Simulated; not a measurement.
Born–Oppenheimer molecular dynamics of AlH5OSi (8 atoms, charge 0, multiplicity 1). It starts at the highest image of a converged band. Of that band: Neighbouring images differ by up to 1.2 eV, so the band resolves the path poorly. A vibrational analysis at the climbing image gives one clearly imaginary mode, 1298i cm⁻¹: a first-order saddle point.

The calculation used RKS PBE-D4/def2-SVP.

```yaml
ensemble: NVE (velocity Verlet)
time_step: 0.5 fs
steps_asked: 200
starting_velocities_drawn_for: 300 K
seed: 10076
```

First frame:

```xyz
8
Properties=species:S:1:pos:R:3
Al 0.609 -0.086 -0.770
O 0.391 -0.128 1.126
Si -0.221 -0.322 2.711
H -1.647 -0.790 2.618
H 0.605 -1.341 3.443
H -0.155 0.990 3.440
H 1.549 0.202 0.677
H -0.787 -0.504 -1.516
```

Task: How far do the bonds stretch over the last three quarters of this one trajectory? (Pairs bonded in most of those frames.)

Result: 
```tsv
bond	mean (Å)	spread (Å)	shortest	longest
Al1–O2	1.728	0.066	1.62	1.84
Al1–H7	1.789	0.242	1.35	2.15
Al1–H8	1.701	0.121	1.49	1.90
O2–Si3	1.671	0.035	1.62	1.74
Si3–H4	1.510	0.021	1.48	1.55
Si3–H5	1.513	0.051	1.44	1.59
Si3–H6	1.509	0.048	1.44	1.58
```

Pairs bonded in part of these frames only: Al1–H7 62 %.

Mean temperature of the second half: 1932 K. The conserved energy stayed within 0.71 meV per atom of its start (net change -0.32 meV per atom), so the integration is sound. The kinetic energy rose, since the run started high on the potential surface and went downhill. A run of 0.1 ps of so small a system gives no equilibrium averages. The orbitals stay closed-shell, which can raise the energy where a bond breaks towards radicals; this wasn't checked here.

Time of the run: 3 min on 1 thread of Intel(R) Xeon(R) 6975P-C (Granite Rapids) (shared host), peak memory 0.14 GiB.
